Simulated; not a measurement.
Results of r²SCAN+SOC (plane waves, PAW) for zinc-blende MgTe (metastable phase).

Settings: plane-wave cutoff 560 eV, 10×10×10 k mesh, Fermi–Dirac smearing 0.01 eV, PAW data made under PBE.

Pressure at four volumes; x = ln(V/33.788 Å³). One pressure is withheld.

```tsv
V (Å³/atom)	x	P (GPa)
31.761	-0.0619	?
32.437	-0.0408	1.660
33.788	0.0000	0.003
35.815	0.0583	-1.927
```

**Question.** Pass a parabola P(x) through the three rows shown, estimate the bulk modulus and its pressure derivative near zero pressure, and predict the withheld pressure.

**Answer.** Slopes between the rows: (0.003 − (1.660))/(0.0000 − (-0.0408)) = -40.61 and (-1.927 − (0.003))/(0.0583 − (0.0000)) = -33.10 GPa. Their difference over the span 0.0991 is c = 7.51/0.0991 = 75.8 GPa, so P(x) = 1.660 + (-40.61)(x − (-0.0408)) + 75.8 (x − (-0.0408))(x − (0.0000)). At the middle row B = −dP/dx = −[-40.61 + 75.8 × 0.0408] = 37.5 GPa, and B′ = dB/dP = 2c/B = 4.0. At x = -0.0619 the parabola gives 2.616 GPa; the run gives 2.626 GPa. The Birch–Murnaghan fit to the energies at all volumes has B0 = 37.3 GPa and B′ = 4.1.

The program is a code for electronic structure.
